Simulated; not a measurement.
A geometry relaxed with B3LYP-D3(BJ)/def2-TZVP, charge 0, multiplicity 1:

```xyz
10

C      2.0470    -0.1994    -0.0642
C      0.5978    -0.0582    -0.0707
C     -0.5978     0.0582    -0.0761
C     -2.0470     0.1994    -0.0826
H      2.3504    -1.1245     0.4312
H      2.5212     0.6317     0.4627
H      2.4453    -0.2198    -1.0811
H     -2.4789    -0.2144    -0.9967
H     -2.4974    -0.3227     0.7646
H     -2.3407     1.2497    -0.0211
```

Q: Write the SMILES of this molecule.

A: `CC#CC`
